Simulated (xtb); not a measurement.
BCl$_{3}$ (SMILES ClB(Cl)Cl), singlet, at a GFN2-xTB geometry. Base run: GFN1-xTB (xtb).

Here is a job for xtb.
```
$ xtb mol.xyz --gfn 1 --chrg 0 --uhf 0 --json

# file mol.xyz
4

B     -0.00012924     0.00017465    -0.01065182
Cl     0.02666439     1.72290836     0.02897049
Cl     1.47887022    -0.88426276    -0.03139692
Cl    -1.50549659    -0.83869697     0.00555932
```

Variants of this job, named by their change:

```csv
change,ΔE vs base (eV),SCF cycles,dipole (D)
base,0.00,9,0.04
charge = -1; multiplicity = 2,-4.12,9,-
charge = 0; multiplicity = 3,5.95,9,0.03
charge = 2; multiplicity = 1,36.80,10,-
charge = 1; multiplicity = 2,15.56,8,-
charge = 0; multiplicity = 5,14.19,8,0.00
charge = 1; multiplicity = 4,21.30,9,-
```

All states are at the same geometry, so the differences are vertical. In GFN-xTB differences between charges lack an empirical shift and aren't ionisation energies, and spin states lack spin polarisation.
